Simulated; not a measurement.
C₂H₂ClNS, SMILES `N=C=C(S)Cl`, relaxed with RKS PBE0-D4/def2-TZVP in the Gaussian-basis code of the program from a PBE-D4/def2-SVP geometry. The force threshold is 0.005 eV/Å; the program also tests the step.

Charge 0, multiplicity 1.

Start:

```xyz
7

N    -0.916    1.673    0.556
C    -0.505    0.553    0.249
C    -0.019   -0.597   -0.220
S     1.668   -1.001    0.080
Cl   -1.111   -1.726   -1.019
H    -1.273    1.796    1.519
H     2.157   -0.697   -1.165
```

Problem. By how much does the energy fall, and how many steps does the optimiser take? (Best estimate.)

Solution. The program gave: 5.47 kJ/mol, in 12 steps, 2 of them rejected.

Problem. Which bonds change most? (Estimate.)

Solution. The program gave: C3–Cl5 from 1.762 to 1.735 Å; S4–H7 from 1.372 to 1.349 Å; C2–C3 from 1.333 to 1.313 Å; C3–S4 from 1.760 to 1.740 Å.

Problem. Give the relaxed structure. (An estimate is asked.)

Solution. The calculation gave: 
```xyz
7

N    -0.906    1.647    0.552
C    -0.498    0.549    0.241
C    -0.018   -0.586   -0.214
S     1.651   -0.983    0.077
Cl   -1.095   -1.694   -1.002
H    -1.262    1.767    1.498
H     2.128   -0.701   -1.152
```

Wall times of runs on this molecule (7 atoms): PBE0-D4/def2-SVP single point, 1.4 s; PBE0-D4/def2-TZVP relaxation, 66 s; PBE0-D4/def2-TZVP vibrational analysis, 2.4 min. They ran on 2 threads of Arm Neoverse V1. The hosts were shared, so the times are rough. The program was a development build.
